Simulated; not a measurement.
in.yaml

```yaml
crystal:
  periodic: [false, false, false]
  atoms:
    - {symbol: P, position_ang: [0.000000, 0.000000, -1.622100]}
    - {symbol: O, position_ang: [0.000000, 0.000000, -0.002600]}
    - {symbol: Si, position_ang: [0.000000, 0.000000, 1.624700]}
basis:
  gaussian: {orbitals: STO-3G}
total_charge: 1
magnetization: {spin_polarized: true, initial_magnetization: 2}
correlation: {method: bccd_t, electrons: outside_noble_gas}
```

```sh
$ dft run in.yaml --threads 1 --pin off --events-out ev --progress --plain --max-ram 2393MiB
```

Q: Roughly how long does this take on 1 thread of Arm Neoverse V1, shared host, and how much host memory?

A: 0.93 s wall and 0.07 GiB.

```
260 factors; integrals over basis functions are off by at most 2.2e-5 eV
mean field evaluation 1: about -18939.8356 eV, gradient 2.3e1 eV
mean field evaluation 2: about -18939.8998 eV, gradient 2.3e1 eV
mean field evaluation 4: about -18944.4974 eV, gradient 1.7e0 eV
mean field evaluation 8: about -18944.5697 eV, gradient 1.2e-1 eV
mean field evaluation 16: about -18939.7201 eV, gradient 3.0e1 eV
mean field evaluation 32: about -18939.9884 eV, gradient 4.4e-5 eV
mean field evaluation 64: about -18941.6449 eV, gradient 9.1e-1 eV
mean field evaluation 96: about -18941.7831 eV, gradient 1.0e-1 eV
mean field evaluation 128: about -18941.7703 eV, gradient 1.4e-1 eV
mean field -18944.56820030 eV, -696.2000402716 hartree, gradient 1.9e-6 eV, S^2 2.026405; 3 other end points of the search recorded, 0 dependent functions left out
determinant -18944.56820030 eV, -696.2000402716 hartree, with singles and doubles -18947.90162560 eV, -696.3225413919 hartree
determinant -18941.83769054 eV, -696.0996958885 hartree, with singles and doubles -18945.21472822 eV, -696.2237997343 hartree
determinant -18939.98839138 eV, -696.0317353982 hartree, with singles and doubles -18943.11927847 eV, -696.1467933764 hartree
11 core orbitals not correlated: weight in the atoms' cores, before any rotation towards them, 1.000 or more for the frozen orbitals, at most 0.000 for the correlated occupied ones
reference -18944.56820030 eV, -696.2000402716 hartree; 8, 6 occupied and 4, 6 virtual orbitals, 260 factors
second order -3.08574812 eV of doubles, -0.00000000 eV of singles
cycle   1  -3.22149979 eV  change    1.1e-1 eV  update   5.3e-2
cycle   2  -3.22448689 eV  change   -3.0e-3 eV  update   1.2e-2
cycle   3  -3.23652200 eV  change   -1.2e-2 eV  update   4.1e-3
cycle   4  -3.22966742 eV  change    6.9e-3 eV  update   2.1e-3
cycle   5  -3.23351545 eV  change   -3.8e-3 eV  update   1.4e-3
cycle   6  -3.23366287 eV  change   -1.5e-4 eV  update   7.5e-4
cycle   7  -3.23415669 eV  change   -4.9e-4 eV  update   4.0e-4
cycle   8  -3.23390834 eV  change    2.5e-4 eV  update   1.7e-4
cycle   9  -3.23391567 eV  change   -7.3e-6 eV  update   3.4e-5
cycle  10  -3.23392220 eV  change   -6.5e-6 eV  update   9.5e-6
perturbative correction -0.50254973 eV, -0.0184683618 hartree
Total energy: -18948.30467223 eV, -696.3373530822 hartree
```
